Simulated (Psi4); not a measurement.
# CCSD/STO-3G (sweep point 1) run of P2H2 (phosphanylidenephosphane)

What is the energy change on altering one bond length of P2H2 (phosphanylidenephosphane) at CCSD/STO-3G (sweep point 1)? 

The calculation is run with Psi4 1.11.

## Step 1: The molecule

P2H2: 4 atoms, total charge 0, spin state singlet. As SMILES, `[H]/P=P/[H]`. The shape is that of a GFN2-xTB optimisation.

Bond lengths: P1–P2 2.016 Å, P1–H3 1.403 Å, P2–H4 1.403 Å. Angles: P1–P2–H4 94.8°, P2–P1–H3 94.8°.

## Step 2: A single-point energy at CCSD/STO-3G (sweep point 1)

The input, calc.in:

```
memory 1600 MB

molecule {
  0 1
  P     -0.024370    -1.003630     0.088350
  P      0.024420     1.003540    -0.088260
  H      1.037260    -1.067570     1.003320
  H     -1.037310     1.067660    -1.003410
  symmetry c1
}

set basis STO-3G
set puream true
set scf_type pk
set num_frozen_docc 10

E = energy("ccsd")
```

Command:

```sh
$ psi4 calc.in calc.out -n 1
```

calc.out (excerpt; [...] marks lines left out):

```text
[...]
  Running in c1 symmetry.
[...]
  Nuclear repulsion =   76.759456495580409
[...]
  Multiplicity = 1
[...]
  Nalpha       = 16
  Nbeta        = 16
[...]
    Number of basis functions: 20
[...]
   @RHF iter   1:  -674.91297863113994   -1.45830e+00   3.97213e-03 ADIIS/DIIS
[...]
   @RHF iter   8:  -674.92023596608794   -3.97904e-12   2.54146e-09 DIIS
[...]
    Orbital Energies [Eh]
    ---------------------
    Doubly Occupied:
       1A    -78.865029     2A    -78.864931     3A     -7.197608
       4A     -7.196164     5A     -5.019968     6A     -5.019375
       7A     -5.018725     8A     -5.017454     9A     -5.017173
      10A     -5.016595    11A     -0.834099    12A     -0.636480
      13A     -0.382779    14A     -0.381701    15A     -0.238137
      16A     -0.215233
[...]
  @RHF Final Energy:  -674.92023596608794
   => Energetics <=
    Nuclear Repulsion Energy =             76.7594564955804088
    One-Electron Energy =               -1093.5164825090048453
    Two-Electron Energy =                 341.8367900473365921
    Total Energy =                       -674.9202359660878301
[...]
 Multipole Moments:
 ------------------------------------------------------------------------------------
     Multipole            Electronic (a.u.)      Nuclear  (a.u.)        Total (a.u.)
 ------------------------------------------------------------------------------------
 L = 1.  Multiply by 2.5417464519 to convert [e a0] to [Debye]
 Dipole X            :          0.0001337           -0.0000937            0.0000400
 Dipole Y            :         -0.0001767            0.0001686           -0.0000081
 Dipole Z            :          0.0002138           -0.0001686            0.0000451
 Magnitude           :                                                    0.0000608
[...]
      * MP2 total energy                      = -675.023992385131123
[...]
      * CCSD total energy                     = -675.050232076965358
[...]
```

Run time: 1.2 s. Hardware: 1 thread of Intel Xeon 6975P-C (Granite Rapids), shared host; peak memory 0.18 GiB.

## Step 3: The distorted shape at the same level

The input, input.dat:

```
memory 1600 MB

molecule {
  0 1
  P     -0.873643    -0.952480    -0.643599
  P     -0.824853     1.054690    -0.820209
  H      1.037260    -1.067570     1.003320
  H     -1.886583     1.118810    -1.735359
  units angstrom
  symmetry c1
}

set reference rhf
set puream true
set scf_type pk
set num_frozen_docc 10

energy("ccsd/STO-3G")
```

Command:

```sh
$ psi4 -i input.dat -o output.dat -n 1
```

output.dat (excerpt; [...] marks lines left out):

```text
[...]
  Running in c1 symmetry.
[...]
  Nuclear repulsion =   73.463398368637996
[...]
  Multiplicity = 1
[...]
  Nalpha       = 16
  Nbeta        = 16
[...]
    Number of basis functions: 20
[...]
   @RHF iter   1:  -674.64290625924696   -1.42214e+00   8.25924e-03 DIIS/ADIIS
[...]
   @RHF iter  11:  -674.69627220959285   -5.11591e-12   9.25211e-09 DIIS
[...]
    Orbital Energies [Eh]
    ---------------------
    Doubly Occupied:
       1A    -78.889464     2A    -78.887081     3A     -7.221959
       4A     -7.219874     5A     -5.043394     6A     -5.042619
       7A     -5.042263     8A     -5.041400     9A     -5.040848
      10A     -5.040115    11A     -0.836860    12A     -0.597316
      13A     -0.396899    14A     -0.282207    15A     -0.232928
      16A     -0.180478
[...]
  @RHF Final Energy:  -674.69627220959285
   => Energetics <=
    Nuclear Repulsion Energy =             73.4633983686379963
    One-Electron Energy =               -1086.3279269265990479
    Two-Electron Energy =                 338.1682563483682316
    Total Energy =                       -674.6962722095928484
[...]
 Multipole Moments:
 ------------------------------------------------------------------------------------
     Multipole            Electronic (a.u.)      Nuclear  (a.u.)        Total (a.u.)
 ------------------------------------------------------------------------------------
 L = 1.  Multiply by 2.5417464519 to convert [e a0] to [Debye]
 Dipole X            :         -1.4612566            0.7956082           -0.6656484
 Dipole Y            :          0.2407415           -0.0477549            0.1929866
 Dipole Z            :         -1.2759303            0.6856099           -0.5903204
 Magnitude           :                                                    0.9103899
[...]
      * MP2 total energy                      = -674.859832402556663
[...]
      * CCSD total energy                     = -674.923183420819669
[...]
```

Wall time 1.2 s (1 thread of Intel Xeon 6975P-C (Granite Rapids), shared host); peak memory 0.18 GiB.

## Step 4: Summary of results

At CCSD/STO-3G (sweep point 1), 10 core orbitals frozen:

| quantity | value |
| --- | --- |
| first shape: total energy | -675.05023 Eh |
| first shape: HOMO energy (Hartree–Fock orbitals) | -5.86 eV |
| first shape: LUMO energy (Hartree–Fock orbitals) | 4.98 eV |
| first shape: HOMO–LUMO gap (Hartree–Fock orbitals) | 10.84 eV |
| first shape: correlation energy (10 core orbitals frozen) | -130.0 mEh |
| first shape: T1 diagnostic | 0.007 |
| distorted shape: total energy | -674.92318 Eh |
| distorted shape: HOMO energy (Hartree–Fock orbitals) | -4.91 eV |
| distorted shape: LUMO energy (Hartree–Fock orbitals) | 4.27 eV |
| distorted shape: HOMO–LUMO gap (Hartree–Fock orbitals) | 9.18 eV |
| distorted shape: correlation energy (10 core orbitals frozen) | -226.9 mEh |
| distorted shape: T1 diagnostic | 0.030 |
| energy change with the P1–H3 bond stretched from 1.403 to 2.525 Å | 3.457 eV |

One bond (distorted shape) is far stretched, which a spin-restricted single reference describes badly; a broken-symmetry solution may lie lower. With the P1–H3 bond stretched from 1.403 to 2.525 Å the energy rises by 3.46 eV (80 kcal/mol). The first shape isn't relaxed at this level, so the change isn't measured from a minimum. A restricted reference can't describe the breaking bond well at this length. The minimal basis adds a large error of its own. The T1 diagnostic (distorted shape) of 0.030 is above the customary mark for such species, so a single reference may not serve.
